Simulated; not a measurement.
The input, for the program:

```yaml
crystal:
  periodic: [false, false, false]
  atoms:
    - {symbol: Ge, position_ang: [0.000000, -0.029440, 0.000000]}
    - {symbol: H, position_ang: [0.000000, 1.060833, -1.088372]}
    - {symbol: H, position_ang: [0.000000, 1.060833, 1.088372]}
basis:
  gaussian: {orbitals: cc-pVDZ}
magnetization: {spin_polarized: true, initial_magnetization: 2}
correlation: {method: ccsd_t, electrons: outside_noble_gas}
```

```sh
$ dft run in.yaml --threads 1 --pin off --events-out ev --progress --plain --max-ram 2393MiB
```

Output:

```
413 factors; integrals over basis functions are off by at most 1.2e-3 eV
mean field evaluation 1: about -56501.4253 eV, gradient 6.4e0 eV
mean field evaluation 2: about -56501.4273 eV, gradient 6.4e0 eV
mean field evaluation 4: about -56502.0150 eV, gradient 8.1e-1 eV
mean field evaluation 8: about -56502.0346 eV, gradient 7.5e-4 eV
mean field evaluation 16: about -56502.0297 eV, gradient 2.0e-1 eV
mean field evaluation 32: about -56499.0891 eV, gradient 8.3e-2 eV
mean field -56502.03472389 eV, -2076.4114776482 hartree, gradient 3.6e-6 eV, S^2 2.004440; 1 other end points of the search recorded, 0 dependent functions left out
determinant -56502.03472389 eV, -2076.4114776482 hartree, with singles and doubles -56504.52776715 eV, -2076.5030952981 hartree
determinant -56499.08832815 eV, -2076.3031996019 hartree, with singles and doubles -56501.79918440 eV, -2076.4028217318 hartree
14 core orbitals not correlated: weight in the atoms' cores, before any rotation towards them, 0.999 or more for the frozen orbitals, at most 0.000 for the correlated occupied ones
reference -56502.03472389 eV, -2076.4114776482 hartree; 4, 2 occupied and 19, 21 virtual orbitals, 413 factors
second order -1.91558344 eV of doubles, -0.00000000 eV of singles
cycle   1  -2.49322550 eV  change   -1.8e-4 eV  update   2.0e-4
cycle   2  -2.49334410 eV  change   -1.2e-4 eV  update   1.2e-4
cycle   3  -2.49334499 eV  change   -8.9e-7 eV  update   3.5e-5
cycle   4  -2.49333288 eV  change    1.2e-5 eV  update   1.6e-5
cycle   5  -2.49334423 eV  change   -1.1e-5 eV  update   4.0e-6
cycle   6  -2.49334676 eV  change   -2.5e-6 eV  update   8.6e-7
perturbative correction -0.05055349 eV, -0.0018578063 hartree
Total energy: -56504.57862413 eV, -2076.5049642579 hartree
```

Ran on 1 thread of Intel Xeon Platinum 8488C, shared host: 0.72 s wall, 0.1 GiB peak host memory.
